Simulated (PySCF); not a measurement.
1-penten-3-ol, C₅H₁₀O.
Numbering: `[CH2:1]=[CH:2][C@H:3]([OH:4])[CH2:5][CH3:6]` (hydrogens: H7, H8 on C1; H9 on C2; H10 on C3; H11 on O4; H12, H13 on C5; H14, H15, H16 on C6)

Theory: PBE0-D3(BJ)/def2-SVP geometry optimisation, gas phase in PySCF 2.14.0.

Q: What internal coordinates does the optimisation give?

A: 
| bond | length (bohr) |
| --- | --- |
| C1=C2 | 2.520 |
| C2–C3 | 2.836 |
| C3–O4 | 2.667 |
| C3–C5 | 2.878 |
| C5–C6 | 2.868 |
| C1–H7 | 2.070 |
| C1–H8 | 2.066 |
| C2–H9 | 2.075 |
| C3–H10 | 2.099 |
| O4–H11 | 1.820 |
| C5–H12 | 2.085 |
| C5–H13 | 2.083 |
| C6–H14, C6–H15, C6–H16 | 2.081 |

Bonds in one row agree within 0.02 bohr and their mean is given. A selection of angles:
| angle | degrees |
| --- | --- |
| C2–C1–H7 | 121.2 |
| C2–C1–H8 | 121.8 |
| H7–C1–H8 | 117.0 |
| C1–C2–C3 | 125.1 |
| C1–C2–H9 | 120.3 |
| C3–C2–H9 | 114.7 |
| C2–C3–O4 | 110.3 |
| C2–C3–C5 | 112.4 |
| C2–C3–H10 | 108.4 |
| O4–C3–C5 | 106.6 |
| O4–C3–H10 | 110.9 |
| C5–C3–H10 | 108.2 |
| C3–O4–H11 | 107.6 |
| C3–C5–C6 | 113.9 |
| C3–C5–H12 | 108.0 |
| C3–C5–H13 | 106.8 |
| C6–C5–H12 | 110.8 |
| C6–C5–H13 | 110.8 |
| H12–C5–H13 | 106.1 |
| C5–C6–H14 | 111.1 |
| H14–C6–H15 | 107.8 |

Torsions: C1–C2–C3–O4 -124° (anticlinal); C2–C3–C5–C6 -66° (synclinal); H11–O4–C3–C2 54° (synclinal).

Of the pairs four or more bonds apart, C2···H15 is among the closest relative to their van der Waals radii: 2.81 Å, 97 % of the sum of Bondi's values. The 4 C–C bonds span 1.333 Å (C1=C2, drawn double) to 1.523 Å (C3–C5, drawn single), a spread of 0.190 Å. O4 (alcohol oxygen) is bent (angle 107.6°).

Point group: C1 (no symmetry element, even within 0.4 Å). No frequency check. The numbers are those of one conformer (C1–C2–C3–O4 -124°, C2–C3–O4–H 54°, C2–C3–C5–C6 -66°).

Run time: the PBE0-D3(BJ)/def2-SVP geometry optimisation behind this (16 atoms in its input) took 40 s of wall time on one thread of Intel Xeon Platinum 8488C, with a peak memory of 0.73 GiB. The host was shared, so the time is rough.
